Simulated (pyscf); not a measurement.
PySCF, gas phase, ωB97X-D3(BJ)/def2-SVP geometries.

Question: Estimate by transition-state theory the rate constant of H₂B–O–B(Cl)–Cl (SMILES BOB(Cl)Cl) + H₂ (SMILES [H][H]) → HO–B(Cl)–Cl (SMILES OB(Cl)Cl) + BH₃ (SMILES B) (singlet surface; B–O, H–H broken, H–O, B–H formed) at 600 K, with ωB97M-D3(BJ)/def2-TZVP energies (ideal gas, 1 atm, RRHO with modes under 100 cm⁻¹ raised to 100, one conformer, R ln 2 for chiral ones without a mode under 150 cm⁻¹; no tunnelling).

Answer: The electronic barrier is 35.8 kcal/mol and the thermal terms add +19.2, so ΔG‡ = 55.1 kcal/mol. With k_BT/h = 1.25e+13 s⁻¹ and RT = 1.192 kcal/mol, and a volume of 8.18e-20 cm³ per molecule at 1 atm, k = 8.8e-27 cm³ molecule⁻¹ s⁻¹. Wigner's tunnelling factor for 1417i cm⁻¹ would be 1.48, likely too low at so high a frequency. A shift of 1 kcal/mol in the barrier changes k by a factor 2.3. On the product side the descent ends in an adduct with a B–O contact, 8.6 kcal/mol under the separated species and 22.2 kcal/mol under the saddle at ωB97X-D3(BJ)/def2-TZVP. What is counted as broken (B–O) persists as a longer contact in the product adduct; parting that adduct is a step of its own. One saddle was located; it need not be the lowest between these sides.
